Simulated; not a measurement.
Molecule: C₆H₁₃ (charge 0, doublet). It need not be the lowest isomer of its formula. SMILES: [CH2]C(C)(C)CC
Coordinates optimised at B3LYP-D3(BJ)/def2-TZVP:
```
C
C 1 1.4940
H 2 1.0819 1 121.03
H 2 1.0828 3 117.81 1 -169.73
C 1 1.5357 2 110.26 3 27.55
H 5 1.0900 1 111.63 2 58.17
H 5 1.0920 6 107.73 1 121.43
H 5 1.0924 6 108.23 7 116.42
C 1 1.5467 2 110.40 3 150.60
H 9 1.0945 1 108.25 2 174.26
H 9 1.0946 10 106.18 1 115.57
C 9 1.5259 10 109.52 11 117.78
H 12 1.0910 9 111.79 10 57.77
H 12 1.0915 13 107.44 9 121.58
H 12 1.0918 13 107.71 14 116.01
C 1 1.5476 2 108.78 3 -91.34
H 16 1.0911 1 110.92 2 59.70
H 16 1.0914 17 108.13 1 121.83
H 16 1.0936 17 108.25 18 117.00
```
Charge 0, spin multiplicity 2.


Property: enthalpy of formation at 298 K (from the atomisation energy, B3LYP-D3(BJ)/def2-TZVP harmonic zero-point and thermal terms from the program, and the atoms' enthalpies of formation in the G2/97 table; no spin-orbit terms, and no core term in the frozen-core levels), in kJ/mol. Correlated levels leave the core frozen unless marked. Open shells are spin-unrestricted. No spin-orbit coupling. Non-relativistic unless marked X2C. The coupled-cluster limit lacks core correlation, which all-electron functionals hold. Basis-set limits of correlation are two-point, X^-3; Hartree-Fock from the larger set. The bracket is a focal-point correction in the basis named.

```csv
level,program,enthalpy of formation at 298 K (kJ/mol)
HF/STO-3G,unnamed code,345.6
```

**Question.** What does RI-MP2/CBS(cc-pVTZ,cc-pVQZ)+[CCSD(T)-MP2]/cc-pVTZ give?

**Answer.** 34.0 kJ/mol, so HF/STO-3G differs from it by 311.6 kJ/mol.
